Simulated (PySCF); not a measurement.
Lewis adducts of In(CH3)3. Isolated molecules, 0 K electronic values unless said otherwise. One relaxed conformer stands for each flexible species; it need not be the lowest. Strings in code marks are SMILES.

Method: PBE-D3(BJ)/def2-TZVP // B3LYP-D3(BJ)/def2-SVP in PySCF. All candidates: neutral, multiplicity 1. Excitations are Tamm–Dancoff values on a coarser integration grid. The basis has no diffuse functions, so Rydberg states are missing or too high.

| Property | Value |
|---|---|
| LUMO | -0.86 eV |
| HOMO–LUMO gap | 4.52 eV |
| S1 excitation (TDA) | 4.56 eV |

Which member has these values?
A) [In(CH3)3(CO)]
B) [In(CH3)3(CH3OH)]
C) `C#N`
D) `CSC`

B, [In(CH3)3(CH3OH)]. The others give `CSC`: -0.05 eV, 4.98 eV, 5.17 eV; `C#N`: -0.94 eV, 8.05 eV, 8.05 eV; [In(CH3)3(CO)]: -2.70 eV, 3.02 eV, 3.02 eV
